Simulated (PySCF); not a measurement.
# tetrafluoroethene (C2F4): NMR shifts and spin-spin couplings at several levels of theory

Aim: compute the NMR shifts and spin-spin couplings of tetrafluoroethene (C2F4) (`FC(F)=C(F)F`) at several levels, and see how far they spread and what each costs.

Programs: PySCF 2.14.0, with density-fitted response routines of our own. Each step states its level of theory. These are calculated values for one molecule in the gas phase, unless marked as measured. Atoms are numbered from 0 throughout.

## 1. Starting geometry

6 atoms, charge 0, multiplicity 1; geometry from: GFN2-xTB. The atoms were then displaced at random by about 0.01 Å, so the start is not that level's minimum.

Bonds of the start (Å): F0–C1 1.31, C1–F2 1.33, C1–C3 1.37, C3–F4 1.31, C3–F5 1.29.

## 2. Relaxing the molecule at PBE0-D3(BJ)/def2-SVP

Job settings and geometry (Å):

```
{"job": {"xc": "PBE0", "basis": "def2-SVP", "d3": "d3bj", "grid": 1, "shake": 0.01, "kind": "geom"}, "charge": 0, "multiplicity": 1}
F     -1.587030    -0.622290     0.469950
C     -0.635310    -0.029350    -0.214710
F     -1.069160     0.488510    -1.361980
C      0.664110     0.027920     0.201610
F      1.046710    -0.497270     1.335700
F      1.604850     0.602460    -0.475230
```

Run with:

```
$ OMP_NUM_THREADS=1 python probes_run.py task.json out
```

The driver reads the jobs from task.json and runs them one after another.

Output:

```text
step   0  E = -474.69254007  max force = 0.052130
step   1  E = -474.69164481  max force = 0.013070
step   2  E = -474.69398155  max force = 0.009139
step   3  E = -474.69467182  max force = 0.007031
step   4  E = -474.69467548  max force = 0.004735
step   5  E = -474.69486900  max force = 0.001412
step   6  E = -474.69487138  max force = 0.000386
optimisation converged
```

Run time: 15 s. Hardware: 1 thread of Arm Neoverse V1, shared host; peak memory 0.36 GiB.

Along the way: (the energy doesn't fall at every step)

| step | energy from step 0 (eV) | largest force component (eV/Å) |
| --- | --- | --- |
| 0 | 0.0000 | 2.6806 |
| 1 | 0.0244 | 0.6721 |
| 2 | -0.0392 | 0.4699 |
| 3 | -0.0580 | 0.3615 |
| 4 | -0.0581 | 0.2435 |
| 5 | -0.0634 | 0.0726 |
| 6 | -0.0634 | 0.0198 |

Distances of close pairs at the start and the end, largest changes first:

| bond | before (Å) | after (Å) | change (Å) |
| --- | --- | --- | --- |
| C1–C3 | 1.366 | 1.330 | -0.036 |
| C1–F2 | 1.331 | 1.309 | -0.022 |
| C3–F5 | 1.294 | 1.309 | +0.015 |
| F0–C1 | 1.314 | 1.309 | -0.005 |
| C3–F4 | 1.307 | 1.309 | +0.002 |

The next job starts from the end point, and lists it.

| at the end point | value |
| --- | --- |
| point group (found at 0.08 Å tolerance) | D2h |
| rotational constants (GHz, main isotopes) | 5.537, 3.252, 2.049 |
| dipole moment (D) | 0.00 |

## 3. Nuclear shieldings: PBE0/6-31G*

Job settings and geometry (Å):

```
{"job": {"kind": "nmr", "xc": "PBE0", "basis": "6-31G*", "pop": true}, "charge": 0, "multiplicity": 1}
F     -1.719087    -0.363644    -0.096705
C     -0.525173     0.076749    -0.401462
F     -0.469971     0.695095    -1.554028
C      0.533041    -0.087402     0.386524
F      0.478591    -0.705196     1.539207
F      1.726841     0.354027     0.081822
```

Level: GIAO PBE0/6-31G* NMR shielding, non-relativistic, gas phase.

Output:

```text
coarse grid: 6520 points
cycle   1  E = -474.9190052917  dE =  1.167e+00  |g| = 8.366e-01  |ddm| = 2.681e+00
cycle   2  E = -474.7735634703  dE =  1.454e-01  |g| = 1.269e+00  |ddm| = 1.262e+00
cycle   3  E = -475.0354784716  dE = -2.619e-01  |g| = 3.877e-02  |ddm| = 8.149e-01
cycle   4  E = -475.0357395730  dE = -2.611e-04  |g| = 5.114e-03  |ddm| = 2.398e-02
cycle   5  E = -475.0357441344  dE = -4.561e-06  |g| = 8.669e-04  |ddm| = 3.132e-03
final grid: 68832 points
cycle   6  E = -475.0422231314  dE = -1.301e-05  |g| = 6.593e-03  |ddm| = 1.273e-02
cycle   7  E = -475.0422148447  dE =  8.287e-06  |g| = 9.823e-03  |ddm| = 1.004e-02
cycle   8  E = -475.0422308782  dE = -1.603e-05  |g| = 2.254e-04  |ddm| = 5.886e-03
cycle   9  E = -475.0422308893  dE = -1.104e-08  |g| = 4.963e-05  |ddm| = 2.210e-04
cycle  10  E = -475.0422308897  dE = -4.212e-10  |g| = 1.324e-05  |ddm| = 4.296e-05
converged SCF energy = -475.0422308897

GIAO shielding tensors (ppm)
atom      isotropic    diamagn.    paramagn.     s11        s22        s33       span
  0 F      331.472     471.120    -139.648    306.192    314.400    373.824     67.632
  1 C       56.548     248.872    -192.324     32.710     50.784     86.150     53.441
  2 F      331.384     471.097    -139.713    306.540    313.932    373.679     67.139
  3 C       56.538     248.867    -192.329     32.715     50.755     86.145     53.430
  4 F      331.385     471.127    -139.742    306.428    314.074    373.652     67.224
  5 F      331.410     471.092    -139.682    306.321    314.183    373.727     67.407
```

Wall time 4.1 s (1 thread of Arm Neoverse V1, shared host); peak memory 0.43 GiB.

The references, computed at this level on geometries of the same kind, shield at (ppm): 13C TMS 194.1, 19F CFCl3 198.9. Their shielding less the atom's gives the shift. The references are single molecules in the gas phase, so shifts against H2O, NH3, PH3, H3PO4 or CFCl3 are not on the usual liquid scales and can be off by tens of ppm. Atoms listed in one row are averaged.

| atoms | environment | σ (ppm) | δ (ppm) |
| --- | --- | --- | --- |
| C1, C3 | fully substituted alkene carbon | 56.5 | 137.6 |
| F0, F2, F4, F5 | vinylic fluorine | 331.4 | -132.5 |

The run also stored atomic charges by several schemes (e):

| atoms | Mulliken | IAO | Hirshfeld | ESP fit |
| --- | --- | --- | --- | --- |
| F0, F2, F4, F5 | -0.27 | -0.23 | -0.06 | -0.09 |
| C1, C3 | 0.53 | 0.45 | 0.11 | 0.18 |

Mayer bond orders: F0–C1 0.99, C1–F2 0.99, C1–C3 1.65, C3–F4 0.99, C3–F5 0.99.

## 4. Shielding tensors: PBE0/6-311+G(2d,p)

Same as in step 3 but for these lines:

```diff
@@ -1,2 +1,2 @@
-{"job": {"kind": "nmr", "xc": "PBE0", "basis": "6-31G*", "pop": true}, "charge": 0, "multiplicity": 1}
+{"job": {"kind": "nmr", "xc": "PBE0", "basis": "6-311+G(2d,p)", "pop": true}, "charge": 0, "multiplicity": 1}
 F     -1.719087    -0.363644    -0.096705
```

With the program's defaults for keys left out, this is: GIAO PBE0/6-311+G(2d,p) NMR shielding, non-relativistic, gas phase.

Output:

```text
coarse grid: 6520 points
cycle   1  E = -475.0918191332  dE =  1.194e+00  |g| = 8.122e-01  |ddm| = 2.417e+00
cycle   2  E = -474.9577728986  dE =  1.340e-01  |g| = 1.251e+00  |ddm| = 9.345e-01
cycle   3  E = -475.1934728897  dE = -2.357e-01  |g| = 5.989e-02  |ddm| = 5.784e-01
cycle   4  E = -475.1939410655  dE = -4.682e-04  |g| = 1.304e-02  |ddm| = 4.165e-02
cycle   5  E = -475.1939643960  dE = -2.333e-05  |g| = 2.704e-03  |ddm| = 9.639e-03
cycle   6  E = -475.1939659750  dE = -1.579e-06  |g| = 2.879e-04  |ddm| = 2.378e-03
final grid: 68832 points
cycle   7  E = -475.2134649138  dE = -3.792e-05  |g| = 2.625e-03  |ddm| = 4.137e-02
cycle   8  E = -475.2134641247  dE =  7.891e-07  |g| = 3.576e-03  |ddm| = 3.415e-03
cycle   9  E = -475.2134662367  dE = -2.112e-06  |g| = 3.946e-04  |ddm| = 1.782e-03
cycle  10  E = -475.2134662564  dE = -1.971e-08  |g| = 9.252e-05  |ddm| = 2.790e-04
cycle  11  E = -475.2134662577  dE = -1.301e-09  |g| = 1.105e-05  |ddm| = 5.674e-05
cycle  12  E = -475.2134662578  dE = -7.276e-12  |g| = 7.884e-06  |ddm| = 1.128e-05
converged SCF energy = -475.2134662578

GIAO shielding tensors (ppm)
atom      isotropic    diamagn.    paramagn.     s11        s22        s33       span
  0 F      311.776     472.160    -160.385    287.392    289.025    358.910     71.518
  1 C       37.624     244.752    -207.128      9.359     33.274     70.238     60.879
  2 F      311.696     472.151    -160.455    286.929    289.377    358.782     71.853
  3 C       37.614     244.747    -207.133      9.363     33.243     70.235     60.872
  4 F      311.703     472.169    -160.467    287.081    289.274    358.753     71.672
  5 F      311.710     472.143    -160.433    287.162    289.144    358.826     71.664
```

Run time: 9.8 s. Hardware: 1 thread of Arm Neoverse V1, shared host; peak memory 0.67 GiB.

Key values: δ C1 148.8, F0 -137.0 ppm (means over like atoms).

## 5. Shielding tensors: PBE0/def2-SVP

Same as in step 4 but for these lines:

```diff
@@ -1,2 +1,2 @@
-{"job": {"kind": "nmr", "xc": "PBE0", "basis": "6-311+G(2d,p)", "pop": true}, "charge": 0, "multiplicity": 1}
+{"job": {"kind": "nmr", "xc": "PBE0", "basis": "def2-SVP", "pop": true}, "charge": 0, "multiplicity": 1}
 F     -1.719087    -0.363644    -0.096705
```

Level: GIAO PBE0/def2-SVP NMR shielding, non-relativistic, gas phase.

Output:

```text
coarse grid: 6520 points
cycle   1  E = -474.5135161449  dE =  1.129e+00  |g| = 8.424e-01  |ddm| = 2.792e+00
cycle   2  E = -474.3724064522  dE =  1.411e-01  |g| = 1.255e+00  |ddm| = 1.478e+00
cycle   3  E = -474.6318499116  dE = -2.594e-01  |g| = 5.121e-02  |ddm| = 9.263e-01
cycle   4  E = -474.6322484969  dE = -3.986e-04  |g| = 7.649e-03  |ddm| = 2.829e-02
cycle   5  E = -474.6322572929  dE = -8.796e-06  |g| = 1.740e-03  |ddm| = 6.476e-03
final grid: 68832 points
cycle   6  E = -474.6923723322  dE = -1.763e-05  |g| = 5.498e-03  |ddm| = 1.187e-02
cycle   7  E = -474.6923672351  dE =  5.097e-06  |g| = 7.919e-03  |ddm| = 9.280e-03
cycle   8  E = -474.6923780870  dE = -1.085e-05  |g| = 4.024e-04  |ddm| = 5.457e-03
cycle   9  E = -474.6923781171  dE = -3.011e-08  |g| = 3.922e-05  |ddm| = 3.785e-04
cycle  10  E = -474.6923781174  dE = -2.423e-10  |g| = 1.033e-05  |ddm| = 3.502e-05
converged SCF energy = -474.6923781174

GIAO shielding tensors (ppm)
atom      isotropic    diamagn.    paramagn.     s11        s22        s33       span
  0 F      333.362     469.807    -136.445    302.251    321.686    376.150     73.899
  1 C       51.105     252.623    -201.517     25.028     45.626     82.661     57.633
  2 F      333.281     469.779    -136.498    302.600    321.229    376.014     73.415
  3 C       51.095     252.618    -201.523     25.035     45.595     82.657     57.622
  4 F      333.285     469.817    -136.532    302.489    321.373    375.994     73.505
  5 F      333.300     469.772    -136.472    302.380    321.469    376.051     73.672
```

Wall time 4 s (1 thread of Arm Neoverse V1, shared host); peak memory 0.42 GiB.

This run: δ C1 142.6, F0 -118.7 ppm (means over like atoms).

## 6. Shielding tensors: PBE0/def2-TZVP

Same as in step 5 but for these lines:

```diff
@@ -1,2 +1,2 @@
-{"job": {"kind": "nmr", "xc": "PBE0", "basis": "def2-SVP", "pop": true}, "charge": 0, "multiplicity": 1}
+{"job": {"kind": "nmr", "xc": "PBE0", "basis": "def2-TZVP", "pop": true}, "charge": 0, "multiplicity": 1}
 F     -1.719087    -0.363644    -0.096705
```

Level: GIAO PBE0/def2-TZVP NMR shielding, non-relativistic, gas phase.

Output:

```text
coarse grid: 6520 points
cycle   1  E = -475.1545686575  dE =  1.182e+00  |g| = 8.217e-01  |ddm| = 2.408e+00
cycle   2  E = -475.0189967581  dE =  1.356e-01  |g| = 1.264e+00  |ddm| = 9.070e-01
cycle   3  E = -475.2568678628  dE = -2.379e-01  |g| = 5.699e-02  |ddm| = 5.693e-01
cycle   4  E = -475.2573084300  dE = -4.406e-04  |g| = 1.208e-02  |ddm| = 4.338e-02
cycle   5  E = -475.2573280029  dE = -1.957e-05  |g| = 2.596e-03  |ddm| = 9.999e-03
cycle   6  E = -475.2573294395  dE = -1.437e-06  |g| = 2.876e-04  |ddm| = 2.215e-03
final grid: 68832 points
cycle   7  E = -475.2660435522  dE = -6.010e-05  |g| = 2.790e-03  |ddm| = 3.040e-02
cycle   8  E = -475.2660429590  dE =  5.931e-07  |g| = 3.404e-03  |ddm| = 3.032e-03
cycle   9  E = -475.2660448720  dE = -1.913e-06  |g| = 5.553e-04  |ddm| = 1.699e-03
cycle  10  E = -475.2660449091  dE = -3.715e-08  |g| = 1.154e-04  |ddm| = 3.668e-04
cycle  11  E = -475.2660449112  dE = -2.114e-09  |g| = 1.012e-05  |ddm| = 8.236e-05
cycle  12  E = -475.2660449112  dE = -5.343e-12  |g| = 6.954e-06  |ddm| = 1.092e-05
converged SCF energy = -475.2660449112

GIAO shielding tensors (ppm)
atom      isotropic    diamagn.    paramagn.     s11        s22        s33       span
  0 F      314.118     467.217    -153.099    291.310    291.910    359.133     67.823
  1 C       36.610     252.833    -216.224      9.906     31.041     68.882     58.976
  2 F      314.036     467.180    -153.144    290.850    292.252    359.006     68.156
  3 C       36.599     252.830    -216.231      9.910     31.010     68.877     58.967
  4 F      314.041     467.216    -153.175    291.001    292.146    358.976     67.975
  5 F      314.050     467.185    -153.135    291.083    292.026    359.041     67.957
```

Wall time 12 s (1 thread of Arm Neoverse V1, shared host); peak memory 0.87 GiB.

This run: δ C1 150.0, F0 -135.2 ppm (means over like atoms).

## 7. NMR shieldings: PBE0/cc-pVDZ

Same as in step 6 but for these lines:

```diff
@@ -1,2 +1,2 @@
-{"job": {"kind": "nmr", "xc": "PBE0", "basis": "def2-TZVP", "pop": true}, "charge": 0, "multiplicity": 1}
+{"job": {"kind": "nmr", "xc": "PBE0", "basis": "cc-pVDZ", "pop": true}, "charge": 0, "multiplicity": 1}
 F     -1.719087    -0.363644    -0.096705
```

Method: GIAO PBE0/cc-pVDZ NMR shielding, non-relativistic, gas phase.

Output:

```text
coarse grid: 6520 points
cycle   1  E = -474.9628982505  dE =  1.192e+00  |g| = 8.381e-01  |ddm| = 4.659e+00
cycle   2  E = -474.8179663924  dE =  1.449e-01  |g| = 1.261e+00  |ddm| = 2.452e+00
cycle   3  E = -475.0782976722  dE = -2.603e-01  |g| = 4.922e-02  |ddm| = 1.491e+00
cycle   4  E = -475.0786804173  dE = -3.827e-04  |g| = 6.607e-03  |ddm| = 4.989e-02
cycle   5  E = -475.0786864665  dE = -6.049e-06  |g| = 1.529e-03  |ddm| = 1.076e-02
final grid: 68832 points
cycle   6  E = -475.0802753108  dE = -2.360e-05  |g| = 5.914e-03  |ddm| = 3.336e-02
cycle   7  E = -475.0802688481  dE =  6.463e-06  |g| = 8.756e-03  |ddm| = 1.837e-02
cycle   8  E = -475.0802820346  dE = -1.319e-05  |g| = 3.892e-04  |ddm| = 1.033e-02
cycle   9  E = -475.0802820648  dE = -3.027e-08  |g| = 5.827e-05  |ddm| = 8.456e-04
cycle  10  E = -475.0802820653  dE = -4.942e-10  |g| = 1.169e-05  |ddm| = 8.141e-05
converged SCF energy = -475.0802820653

GIAO shielding tensors (ppm)
atom      isotropic    diamagn.    paramagn.     s11        s22        s33       span
  0 F      330.554     470.346    -139.792    302.060    314.452    375.150     73.090
  1 C       55.569     253.823    -198.254     30.554     49.070     87.082     56.528
  2 F      330.463     470.328    -139.865    302.412    313.979    374.998     72.585
  3 C       55.559     253.818    -198.260     30.560     49.039     87.078     56.518
  4 F      330.467     470.356    -139.890    302.301    314.122    374.977     72.676
  5 F      330.491     470.322    -139.831    302.189    314.236    375.048     72.859
```

Wall time 4.2 s (1 thread of Arm Neoverse V1, shared host); peak memory 0.47 GiB.

Key values: δ C1 141.2, F0 -129.6 ppm (means over like atoms).

## 8. Shielding tensors: PBE0/cc-pVTZ

Same as in step 7 but for these lines:

```diff
@@ -1,2 +1,2 @@
-{"job": {"kind": "nmr", "xc": "PBE0", "basis": "cc-pVDZ", "pop": true}, "charge": 0, "multiplicity": 1}
+{"job": {"kind": "nmr", "xc": "PBE0", "basis": "cc-pVTZ", "pop": true}, "charge": 0, "multiplicity": 1}
 F     -1.719087    -0.363644    -0.096705
```

Method: GIAO PBE0/cc-pVTZ NMR shielding, non-relativistic, gas phase.

Output:

```text
coarse grid: 6520 points
cycle   1  E = -475.1371587196  dE =  1.172e+00  |g| = 8.243e-01  |ddm| = 4.730e+00
cycle   2  E = -475.0029327927  dE =  1.342e-01  |g| = 1.268e+00  |ddm| = 2.033e+00
cycle   3  E = -475.2393142601  dE = -2.364e-01  |g| = 5.455e-02  |ddm| = 1.267e+00
cycle   4  E = -475.2397134442  dE = -3.992e-04  |g| = 1.127e-02  |ddm| = 5.637e-02
cycle   5  E = -475.2397293168  dE = -1.587e-05  |g| = 2.474e-03  |ddm| = 1.630e-02
cycle   6  E = -475.2397306057  dE = -1.289e-06  |g| = 2.912e-04  |ddm| = 4.480e-03
final grid: 68832 points
cycle   7  E = -475.2382115434  dE = -5.164e-05  |g| = 4.285e-03  |ddm| = 3.251e-02
cycle   8  E = -475.2382085208  dE =  3.023e-06  |g| = 6.279e-03  |ddm| = 1.130e-02
cycle   9  E = -475.2382144205  dE = -5.900e-06  |g| = 2.659e-04  |ddm| = 6.306e-03
cycle  10  E = -475.2382144289  dE = -8.398e-09  |g| = 9.465e-05  |ddm| = 5.565e-04
cycle  11  E = -475.2382144305  dE = -1.613e-09  |g| = 1.126e-05  |ddm| = 1.506e-04
cycle  12  E = -475.2382144305  dE = -1.069e-11  |g| = 7.085e-06  |ddm| = 1.885e-05
converged SCF energy = -475.2382144305

GIAO shielding tensors (ppm)
atom      isotropic    diamagn.    paramagn.     s11        s22        s33       span
  0 F      315.832     467.845    -152.013    293.425    293.845    360.226     66.801
  1 C       38.327     251.963    -213.636     11.602     33.651     69.728     58.126
  2 F      315.759     467.818    -152.059    292.983    294.185    360.109     67.126
  3 C       38.317     251.959    -213.642     11.605     33.621     69.725     58.120
  4 F      315.759     467.846    -152.087    293.126    294.078    360.072     66.946
  5 F      315.772     467.822    -152.050    293.213    293.961    360.142     66.929
```

It took 12 s on 1 thread of Arm Neoverse V1, shared host; peak memory 0.81 GiB.

This run: δ C1 149.0, F0 -133.2 ppm (means over like atoms).

## 9. NMR shieldings: PBE0/aug-cc-pVDZ

Same as in step 8 but for these lines:

```diff
@@ -1,2 +1,2 @@
-{"job": {"kind": "nmr", "xc": "PBE0", "basis": "cc-pVTZ", "pop": true}, "charge": 0, "multiplicity": 1}
+{"job": {"kind": "nmr", "xc": "PBE0", "basis": "aug-cc-pVDZ", "pop": true}, "charge": 0, "multiplicity": 1}
 F     -1.719087    -0.363644    -0.096705
```

With the program's defaults for keys left out, this is: GIAO PBE0/aug-cc-pVDZ NMR shielding, non-relativistic, gas phase.

Output:

```text
coarse grid: 6520 points
cycle   1  E = -475.0268130099  dE =  1.197e+00  |g| = 7.392e-01  |ddm| = 4.724e+00
cycle   2  E = -474.9155189413  dE =  1.113e-01  |g| = 1.116e+00  |ddm| = 2.547e+00
cycle   3  E = -475.1184932597  dE = -2.030e-01  |g| = 5.892e-02  |ddm| = 1.532e+00
cycle   4  E = -475.1189950135  dE = -5.018e-04  |g| = 1.178e-02  |ddm| = 8.330e-02
cycle   5  E = -475.1190193219  dE = -2.431e-05  |g| = 2.155e-03  |ddm| = 2.555e-02
cycle   6  E = -475.1190204165  dE = -1.095e-06  |g| = 2.424e-04  |ddm| = 6.169e-03
final grid: 68832 points
cycle   7  E = -475.1206110569  dE = -2.618e-05  |g| = 5.090e-03  |ddm| = 7.443e-02
cycle   8  E = -475.1206059322  dE =  5.125e-06  |g| = 7.694e-03  |ddm| = 1.795e-02
cycle   9  E = -475.1206156802  dE = -9.748e-06  |g| = 2.246e-04  |ddm| = 9.535e-03
cycle  10  E = -475.1206156901  dE = -9.959e-09  |g| = 6.967e-05  |ddm| = 7.717e-04
cycle  11  E = -475.1206156910  dE = -9.009e-10  |g| = 1.156e-05  |ddm| = 1.430e-04
converged SCF energy = -475.1206156910

GIAO shielding tensors (ppm)
atom      isotropic    diamagn.    paramagn.     s11        s22        s33       span
  0 F      324.749     467.734    -142.985    301.728    303.559    368.960     67.231
  1 C       54.214     241.949    -187.735     29.627     48.301     84.713     55.085
  2 F      324.657     467.776    -143.119    302.060    303.095    368.816     66.756
  3 C       54.203     241.947    -187.744     29.632     48.271     84.706     55.074
  4 F      324.670     467.759    -143.089    301.969    303.240    368.800     66.830
  5 F      324.677     467.763    -143.086    301.845    303.319    368.868     67.024
```

It took 7.8 s on 1 thread of Arm Neoverse V1, shared host; peak memory 0.61 GiB.

Key values: δ C1 140.9, F0 -130.5 ppm (means over like atoms).

## 10. NMR shieldings: PBE0/IGLO-III

Same as in step 9 but for these lines:

```diff
@@ -1,2 +1,2 @@
-{"job": {"kind": "nmr", "xc": "PBE0", "basis": "aug-cc-pVDZ", "pop": true}, "charge": 0, "multiplicity": 1}
+{"job": {"kind": "nmr", "xc": "PBE0", "basis": "IGLO-III", "pop": true}, "charge": 0, "multiplicity": 1}
 F     -1.719087    -0.363644    -0.096705
```

Level: GIAO PBE0/IGLO-III NMR shielding, non-relativistic, gas phase.

Output:

```text
coarse grid: 6520 points
cycle   1  E = -475.1564378046  dE =  1.192e+00  |g| = 8.303e-01  |ddm| = 1.991e+00
cycle   2  E = -475.0182521341  dE =  1.382e-01  |g| = 1.282e+00  |ddm| = 6.711e-01
cycle   3  E = -475.2601152472  dE = -2.419e-01  |g| = 5.984e-02  |ddm| = 3.937e-01
cycle   4  E = -475.2605699389  dE = -4.547e-04  |g| = 1.335e-02  |ddm| = 2.834e-02
cycle   5  E = -475.2605937653  dE = -2.383e-05  |g| = 2.789e-03  |ddm| = 6.625e-03
cycle   6  E = -475.2605953777  dE = -1.612e-06  |g| = 3.025e-04  |ddm| = 1.639e-03
final grid: 68832 points
cycle   7  E = -475.2703497615  dE = -8.073e-05  |g| = 3.964e-03  |ddm| = 3.422e-02
cycle   8  E = -475.2703475116  dE =  2.250e-06  |g| = 5.509e-03  |ddm| = 2.971e-03
cycle   9  E = -475.2703520934  dE = -4.582e-06  |g| = 3.998e-04  |ddm| = 1.723e-03
cycle  10  E = -475.2703521103  dE = -1.687e-08  |g| = 1.375e-04  |ddm| = 2.023e-04
cycle  11  E = -475.2703521136  dE = -3.334e-09  |g| = 1.346e-05  |ddm| = 6.982e-05
cycle  12  E = -475.2703521137  dE = -1.751e-11  |g| = 7.953e-06  |ddm| = 7.357e-06
converged SCF energy = -475.2703521137

GIAO shielding tensors (ppm)
atom      isotropic    diamagn.    paramagn.     s11        s22        s33       span
  0 F      310.750     466.663    -155.913    286.535    286.684    359.032     72.497
  1 C       30.652     252.732    -222.081      2.493     25.418     64.044     61.551
  2 F      310.665     466.640    -155.975    286.123    286.975    358.897     72.775
  3 C       30.641     252.726    -222.085      2.497     25.386     64.040     61.543
  4 F      310.672     466.663    -155.991    286.281    286.867    358.868     72.588
  5 F      310.683     466.640    -155.957    286.363    286.742    358.943     72.580
```

Run time: 14 s. Hardware: 1 thread of Arm Neoverse V1, shared host; peak memory 0.89 GiB.

This run: δ C1 153.1, F0 -136.1 ppm (means over like atoms).

(Continued in part 2 of 2.)
